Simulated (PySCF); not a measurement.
Screening by computed properties: pick the candidate that meets the target.

Each SMILES stands for a single optimised conformer of the isolated species, non-relativistic unless stated; the electronic structure was computed with PySCF and density fitting.

Dipoles, sizes and rotational constants follow the conformer. The torsions of the flexible species, by atom-mapped SMILES:
- `[CH3:1][B:2]([CH3:3])[PH:4][GeH2:5][Br:6]`: C1–B2–P4–Ge5 64°, B2–P4–Ge5–Br6 45°
- `[CH2:1]=[CH:2][CH2:3][BH:4][Br:5]`: C1–C2–C3–B4 -122°, C2–C3–B4–Br5 -13°
- `[CH2:1]=[CH:2]/[CH:3]=[CH:4]/[c:5]1[cH:6][cH:7][cH:8][cH:9][n:10]1`: C1–C2–C3–C4 180°, C3–C4–C5–C6 180°
- `[CH3:1][CH2:2][CH2:3][CH2:4][C:5]#[C:6][C:7]#[C:8][C:9]#[N:10]`: C1–C2–C3–C4 180°, C2–C3–C4–C5 180°

Question: Wanted: HOMO energy between -8.9 eV and -8 eV (CAM-B3LYP/def2-SVPD) and smallest rotational constant below 1 GHz (PBE0-D3(BJ)/def2-SVP), at PBE0-D3(BJ)/def2-SVP geometries. Which candidate meets both?
A. `FF` (F2)
B. `CB(C)[PH][GeH2][Br]` (C2H9BBrGeP)
C. `C=C/C=C/c1ccccn1` (C9H9N)
D. `C[O+](C)[GaH3-]` (C2H9GaO)
E. `C(BBr)C=C` (C3H6BBr)

Answer: B. Computed values:
```csv
species,HOMO energy,smallest rotational constant
FF (F2),-13.50 eV,28.076 GHz
C[O+](C)[GaH3-] (C2H9GaO),-8.95 eV,2.020 GHz
C(BBr)C=C (C3H6BBr),-8.79 eV,1.234 GHz
CB(C)[PH][GeH2][Br] (C2H9BBrGeP),-8.60 eV,0.635 GHz
C=C/C=C/c1ccccn1 (C9H9N),-7.40 eV,0.546 GHz
```

Question: Wanted: HOMO–LUMO gap between 8.3 eV and 9 eV (CAM-B3LYP/def2-SVPD) and electronic spatial extent ⟨r²⟩ about the centre of nuclear charge below 1900 bohr² (CAM-B3LYP/def2-SVPD), at PBE0-D3(BJ)/def2-SVP geometries. Which candidate meets both?
A. `CB(C)[PH][GeH2][Br]` (C2H9BBrGeP)
B. `C=CCBBr` (C3H6BBr)
C. `FF` (F2)
D. `C=C/C=C/c1ccccn1` (C9H9N)
E. `C[O+](C)[GaH3-]` (C2H9GaO)
F. `CCCCC#CC#CC#N` (C9H9N)

Answer: B. Computed values:
```
                         species  HOMO–LUMO gap  electronic spatial extent ⟨r²⟩ about the centre of nuclear charge
        C=C/C=C/c1ccccn1 (C9H9N)        6.70 eV                                                         1999 bohr²
           CCCCC#CC#CC#N (C9H9N)        7.86 eV                                                         3621 bohr²
CB(C)[PH][GeH2][Br] (C2H9BBrGeP)        8.23 eV                                                         1793 bohr²
               C=CCBBr (C3H6BBr)        8.44 eV                                                          908 bohr²
       C[O+](C)[GaH3-] (C2H9GaO)        9.73 eV                                                          630 bohr²
                         FF (F2)       11.12 eV                                                           52 bohr²
```

Question: Wanted: vertical ionisation energy below 13 eV (ΔSCF CAM-B3LYP/def2-SVPD) and static isotropic polarisability above 130 au (CAM-B3LYP/def2-SVPD), at PBE0-D3(BJ)/def2-SVP geometries. Which candidate meets both?
A. `CB(C)[PH][GeH2][Br]` (C2H9BBrGeP)
B. `FF` (F2)
C. `CCCCC#CC#CC#N` (C9H9N)
D. `C[O+](C)[GaH3-]` (C2H9GaO)

Answer: C. Computed values:
| species | vertical ionisation energy | static isotropic polarisability |
| --- | --- | --- |
| CB(C)[PH][GeH2][Br] (C2H9BBrGeP) | 9.23 eV | 119.5 au |
| CCCCC#CC#CC#N (C9H9N) | 9.61 eV | 132.8 au |
| C[O+](C)[GaH3-] (C2H9GaO) | 9.99 eV | 65.5 au |
| FF (F2) | 16.15 eV | 8.2 au |

Question: Wanted: lowest triplet excitation (Tamm–Dancoff) below 3.3 eV (TDA CAM-B3LYP/def2-SVPD) and dipole moment below 6 D (CAM-B3LYP/def2-SVPD), at PBE0-D3(BJ)/def2-SVP geometries. Which candidate meets both?
A. `CCCCC#CC#CC#N` (C9H9N)
B. `C[O+](C)[GaH3-]` (C2H9GaO)
C. `B([PH][GeH2][Br])(C)C` (C2H9BBrGeP)
D. `FF` (F2)
E. `C=C/C=C/c1ccccn1` (C9H9N)

Answer: E. Computed values:
```
                           species  lowest triplet excitation (Tamm–Dancoff)  dipole moment
          C=C/C=C/c1ccccn1 (C9H9N)                                   2.57 eV         1.76 D
             CCCCC#CC#CC#N (C9H9N)                                   3.19 eV         6.91 D
                           FF (F2)                                   3.40 eV         0.00 D
B([PH][GeH2][Br])(C)C (C2H9BBrGeP)                                   4.36 eV         1.40 D
         C[O+](C)[GaH3-] (C2H9GaO)                                   6.02 eV         4.23 D
```

Wall-clock times with 2 to 19 atoms in the input: PBE0-D3(BJ)/def2-SVP geometry optimisation (5 runs), 0.9 s to 2.1 min each; TDDFT CAM-B3LYP/def2-SVPD (6 runs), 1.4 s to 9 min each. They ran on one thread of various AMD EPYC, Arm Neoverse and Intel Xeon processors (where recorded). The times give a sense of scale, and aren't a controlled comparison. Some hosts were shared, so the times are rough.
